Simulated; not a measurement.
Rock-salt BaO was calculated with r²SCAN (PAW).

Settings: plane-wave cutoff 600 eV, 8×8×8 k mesh, scalar-relativistic PAW data made under PBE.

Computed at the level's own relaxed cell.

**Question.** Predict the Poisson ratio, Young modulus and Voigt–Reuss–Hill shear modulus (Hill average).

**Answer.** 
- Poisson ratio = 0.289
- Young modulus = 95.9 GPa
- Voigt–Reuss–Hill shear modulus (Hill average) = 37.2 GPa

Elastic constants are with the ions relaxed.

Spin–orbit coupling is not included.

Computed values are for the static lattice.

The result took very roughly 90 core-seconds.

The program is a code for electronic structure.
